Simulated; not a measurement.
Reaction (formal hydrolysis of a C–C bond): `CCC(O)O` + H₂O → ethanol + `OCO`

Program: an electronic-structure code. Geometries: PBE0-D4/def2-TZVP. ΔE: electronic, gas phase. CCSD(T)/CBS is the MP2 limit (def2-TZVPP, def2-QZVPP) plus CCSD(T) − MP2 in def2-TZVPP, frozen cores. This one scheme is used for every species. DFT in def2-TZVPP. B3LYP here is the variant with VWN-RPA as its local correlation; programs differ in this. One conformer a species, not always the lowest.

Problem. Is it downhill or uphill in electronic energy at CCSD(T)/CBS, and by how much? (Best estimate.)

Solution. Computed: Uphill: ΔE = +70.7 kJ/mol.

Problem. What do these levels give: PBE-D4, r2SCAN-D4, PBE0-D4, B3LYP-D4, ωB97X-V, MP2/def2-TZVPP, CCSD(T)/def2-TZVPP, HF/def2-QZVPP, MP2/def2-QZVPP, SCS-MP2/def2-QZVPP, HF/CBS(def2), CCSD/CBS(def2)? (An estimate is asked.)

Solution. The calculation gave: PBE-D4 59.9, r2SCAN-D4 63.3, PBE0-D4 63.0, B3LYP-D4 57.8, ωB97X-V 61.3, MP2/def2-TZVPP 73.0, CCSD(T)/def2-TZVPP 66.9, HF/def2-QZVPP 48.3, MP2/def2-QZVPP 75.2, SCS-MP2/def2-QZVPP 67.3, HF/CBS(def2) 48.3, CCSD/CBS(def2) 68.6 kJ/mol.

Largest T1 diagnostic among the species: 0.011.

In def2-TZVPP, CCSD(T) changes the Hartree–Fock value by +18.6 kJ/mol (the triples alone add +2.0 kJ/mol) and MP2 changes it by +24.8 kJ/mol. From PBE to PBE0 (25 % exact exchange), in def2-TZVPP and without D4, ΔE moves by +3.7 kJ/mol.

Wall times of runs on species here (3 to 13 atoms): PBE-D4/def2-TZVPP single point (4 runs), 0.25 to 2.7 s each on 2 to 4 threads; PBE0-D4/def2-TZVP vibrational analysis (2 runs), 0.8 to 63 s each on 2 threads. They ran on AMD EPYC 7R13 or Arm Neoverse V1 (where recorded). Some hosts were shared, and the program was a development build.
